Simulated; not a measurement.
The input, for the program:

```yaml
crystal:
  periodic: [false, false, false]
  atoms:
    - {symbol: Si, position_ang: [0.000000, 0.049312, 1.158451]}
    - {symbol: Al, position_ang: [0.000000, -0.101211, -1.313837]}
    - {symbol: H, position_ang: [0.000000, 1.430438, 1.723316]}
    - {symbol: H, position_ang: [1.198904, -0.658842, 1.694066]}
    - {symbol: H, position_ang: [-1.198904, -0.658842, 1.694066]}
    - {symbol: H, position_ang: [0.000000, 1.222494, -2.220719]}
basis:
  gaussian: {orbitals: cc-pVDZ}
total_charge: 1
magnetization: {spin_polarized: false, initial_magnetization: 2}
correlation: {method: mp2, electrons: outside_noble_gas}
```

```sh
$ dft run in.yaml --threads 1 --pin off --events-out ev --progress --plain --max-ram 2393MiB
```

Question: Roughly how long does this take on 1 thread of INTEL XEON PLATINUM 8581C, shared host, and how much host memory?

Answer: 0.81 s wall and 0.11 GiB.

```
535 factors; integrals over basis functions are off by at most 1.1e-3 eV
mean field evaluation 1: about -14496.4440 eV, gradient 1.1e1 eV
mean field evaluation 2: about -14496.4464 eV, gradient 1.1e1 eV
mean field evaluation 4: about -14497.8738 eV, gradient 1.5e0 eV
mean field evaluation 8: about -14497.9935 eV, gradient 2.0e-1 eV
mean field evaluation 16: about -14496.2999 eV, gradient 8.4e-2 eV
mean field -14497.99460903 eV, -532.7914747882 hartree, gradient 5.3e-6 eV, S^2 2.000000; 2 other end points of the search recorded, 0 dependent functions left out
mean field evaluation 32: about -14498.1358 eV, gradient 2.6e-1 eV
10 core orbitals not correlated: weight in the atoms' cores, before any rotation towards them, 1.000 or more for the frozen orbitals, at most 0.000 for the correlated occupied ones
reference -14497.99460903 eV, -532.7914747882 hartree; 6, 4 occupied and 40, 42 virtual orbitals, 535 factors
second order -3.61987576 eV of doubles, -0.05821377 eV of singles
Total energy: -14501.67269856 eV, -532.9266420852 hartree
```

Hardware used: one thread of Intel Xeon Platinum 8581C. The machine was shared, and the program was a development build.
